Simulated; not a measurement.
in.yaml

```yaml
crystal:
  periodic: [false, false, false]
  atoms:
    - {symbol: Al, position_ang: [0.000000, 0.000000, 0.000000]}
    - {symbol: Li, position_ang: [0.000000, 0.000000, 2.635300]}
basis:
  gaussian: {orbitals: aug-cc-pVTZ}
total_charge: 1
magnetization: {spin_polarized: true, initial_magnetization: 1}
hamiltonian: {xc: {name: wB97X-V}}
```

```sh
$ dft run in.yaml --threads 1 --pin off --events-out ev --progress --plain --max-ram 2393MiB
```

Problem. Roughly how long does this take on 1 thread of Intel Xeon, shared host, and how much host memory?

Solution. 9.5 s wall and 0.25 GiB.

```
      + integral(e_c_pw_opposite_spin*poly(b97_u_opposite, cos0, cos1)) + vv10(b, c)
506 factors; their error is unknown
233 factors; integrals over basis functions are off by at most 9.1e-5 eV
mean field evaluation 1: about -6792.8802 eV, gradient 4.0e0 eV
mean field evaluation 2: about -6793.0450 eV, gradient 1.5e0 eV
mean field evaluation 4: about -6793.0785 eV, gradient 1.8e-1 eV
mean field evaluation 8: about -6793.0711 eV, gradient 1.9e-2 eV
mean field evaluation 16: about -6793.0711 eV, gradient 8.2e-5 eV
mean field -6793.07112747 eV, -249.6407594257 hartree, gradient 1.2e-5 eV, S^2 0.756683; 1 other end points of the search recorded, 0 dependent functions left out
reference -6793.07112939 eV, -249.6407594962 hartree; 8, 7 occupied and 88, 89 virtual orbitals, 506 factors
Total energy: -6793.07112939 eV, -249.6407594962 hartree
```
